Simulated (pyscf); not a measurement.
H₃C–CH₂–N(SiH₃)–CH₂–CH₃ + H₂O → H₃C–CH₂–N(CH₂–CH₃)–SiH₂–OH + H₂, a four-centre exchange (singlet surface; H–Si, H–O broken, O–Si, H–H formed). PySCF, gas phase, ωB97X-D3(BJ)/def2-SVP geometries. Energies in kcal/mol from the separated reactants.

Small-basis levels: PySCF, no dispersion term, spherical d functions. AM1 to PM7: differences of heats of formation from MOPAC, which are fitted to 298 K values and so differ in kind from electronic energies by zero-point and thermal terms. Cost: rough CPU time at the saddle relative to B3LYP/6-31G*, from one job on a shared machine.

| level | barrier | reaction energy | cost |
|---|---|---|---|
| HF/STO-3G | 73.7 | -10.2 | 0.04 |
| HF/3-21G | 40.8 | -30.5 | 0.07 |
| PBE/6-31G* | 23.2 | -25.1 | 2 |
| B3LYP/STO-3G | 34.8 | -18.6 | 0.5 |
| M06-2X/6-31G* | 29.3 | -26.2 | 3 |
| PBE/def2-SVP | 21.3 | -21.3 | 2 |
| B3LYP/def2-SVP | 29.8 | -21.4 | 1 |
| AM1 | 53.3 | -16.1 | – |
| PM7 | 34.5 | -54.9 | – |
| ωB97M-D3(BJ)/def2-TZVP | 29.9 | -22.8 | – |

Against the last row the barrier runs from -8.6 (PBE/def2-SVP) to +43.8 kcal/mol (HF/STO-3G). ωB97M-D3(BJ)/def2-TZVP has limits of its own. This is the saddle that the search found; another between the same sides may lie lower.
